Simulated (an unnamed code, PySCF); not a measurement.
Gas-phase enthalpy of formation at 298 K, by the atomisation route, of CCCC[C@H](C)Cl (SMILES; C6H13Cl, (2S)-2-chlorohexane). Structures are relaxed separately at B3LYP-D3(BJ)/def2-TZVP in the unnamed code, one conformer each, not searched for the lowest. Valence correlation only, unless marked. UHF or UKS for open shells. Spin-orbit coupling is left out. Non-relativistic. Basis-set limits of correlation are two-point, X^-3; Hartree-Fock from the larger set. [CCSD(T)-MP2]/basis is that difference in the basis named. Thermal terms are rigid-rotor harmonic-oscillator values from B3LYP-D3(BJ) frequencies (PySCF) at 298.15 K and 1 atm. 1 Eh = 627.5095 kcal/mol.

| species | count | E, RI-MP2/CBS(aug-cc-pV(T+d)Z,aug-cc-pV(Q+d)Z)+[CCSD(T)-MP2]/aug-cc-pV(T+d)Z (unnamed code) (Eh) | E, PBE/def2-TZVPD (unnamed code) (Eh) | measured ΔHf at 0 K (kcal/mol) | H(298) - H(0) of the element (kcal/mol) |
|---|---|---|---|---|---|
| CCCC[C@H](C)Cl | 1 | -695.94007 | -696.24935 | - | - |
| C atom | 6 | -37.79159 | -37.79605 | 169.98 | 0.25 |
| Cl atom | 1 | -459.70710 | -459.95933 | 28.59 | 1.10 |
| H atom | 13 | -0.49995 | -0.49962 | 51.63 | 1.01 |

Molecule: zero-point energy 112.76, H(298) - H(0) 6.42 kcal/mol. The route leaves out scalar relativity and anharmonic zero-point terms, the atoms' spin-orbit terms, and in the frozen-core level the core correlation. Atomic data: G2/97 table in ASE.

Measured: -48.8 kcal/mol (CRC Handbook, as tabulated in the package chemicals). This is an older compilation, not checked against later work.

Q: Work out De, D0 and ΔHf at 0 and 298 K at both levels, and their errors against the measured value.

A: 
The atoms' values sum to 1719.66 (0 K) and 15.73 (thermal), in kcal/mol.
- RI-MP2/CBS(aug-cc-pV(T+d)Z,aug-cc-pV(Q+d)Z)+[CCSD(T)-MP2]/aug-cc-pV(T+d)Z: De = 1872.54; D0 = 1872.54 - 112.76 = 1759.78; ΔHf(0 K) = 1719.66 - 1759.78 = -40.12; ΔHf(298 K) = -40.12 + 6.42 - 15.73 = -49.43; error -0.6.
- PBE/def2-TZVPD: De = 1894.24; D0 = 1894.24 - 112.76 = 1781.48; ΔHf(0 K) = 1719.66 - 1781.48 = -61.82; ΔHf(298 K) = -61.82 + 6.42 - 15.73 = -71.13; error -22.3.
